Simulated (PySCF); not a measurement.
Work out the structure from these simulated measurements.

Formula: C4H8O2.

- 1H NMR: chemical shifts (computed TMS as zero) by class: 3.85 (3 H), 2.34 (2 H), 1.12 (3 H) ppm [GIAO PBE0/pcSseg-1]
- NMR, other nuclei: isotropic shieldings of nuclei other than C and H, by class: -102 (1 O), 149 (1 O) ppm [GIAO PBE0/pcSseg-1]
- UV, strongest line: among the 8 lowest singlet transitions: S3 at 8.05 eV (154 nm, f = 0.106) [TDDFT PBE0/def2-SVPD]
- Triplet: lowest triplet excitation (Tamm–Dancoff): 5.45 eV [TDA PBE0/def2-SVPD]
- Rotational structure: rotational constants A, B, C: 9.591, 2.163, 1.825 GHz [GFN2-xTB]
- 13C NMR: chemical shifts (computed TMS as zero) by class: 181.2 (1 C), 53.6 (1 C), 30.3 (1 C), 10.6 (1 C) ppm [GIAO PBE0/pcSseg-1]

Gas-phase values; electronic properties from PySCF, density fitting. Levels stand in brackets. Geometry: GFN2-xTB, one conformer, isolated molecule. Each NMR value is the plain mean over a class of atoms that symmetry, rotation or inversion makes alike.

Question: What is the compound? Reason from the data.

Answer: Numbering: `[CH3:1][CH2:2][C:3](=[O:4])[O:5][CH3:6]`. Its formula, C4H8O2, gives 1 degree of unsaturation: 0 rings and 1 π bond in the structure found. 4 carbons fall into 4 classes; from least to most shielded: ester carbonyl carbon [C3] (181.2 ppm), methoxy carbon [C6] (53.6 ppm), sp3 carbon next to a carbonyl [C2] (30.3 ppm), methyl carbon [C1] (10.6 ppm). Hydrogen classes from least to most shielded: 3 H on a methoxy carbon, C6 (3.85 ppm), 2 H on an sp3 carbon next to a carbonyl, C2 (2.34 ppm), 3 H on a methyl carbon, C1 (1.12 ppm). The other shieldings belong to: -102 ppm, ester carbonyl oxygen [O4]; 149 ppm, ester single-bonded oxygen [O5]. The optimised geometry has point group Cs and is an asymmetric top. Structure: methyl propionate (`O(C)C(=O)CC`). Computed isomers that give other values at the same levels: `CCCC(=O)O` (rotational constant A: 9.117 GHz; this holds for the one conformer computed); `CC(C)C(=O)O` (13C chemical shifts (computed TMS as zero) by class: 182.5 (1 C), 36.4 (1 C), 21.7 (2 C) ppm); `C1COCCO1` (13C chemical shifts (computed TMS as zero) by class: 71.2 (4 C) ppm). The assignments are read from this structure; whether some other isomer fits the data as well wasn't checked.

The values belong to the conformer `[CH3:1][CH2:2][C:3](=[O:4])[O:5][CH3:6]`: C1–C2–C3–O4 0°, C2–C3–O5–C6 180°.

Timing: 5 timed runs behind this (inputs of 14 atoms) took 12 to 29 s of wall time each (median 18 s), on one thread (processor not recorded). Among them: PBE0/pcSseg-1 NMR shielding (3 runs), 12 to 18 s each; TDDFT PBE0/def2-SVPD, 25 s. This isn't a like-for-like benchmark.
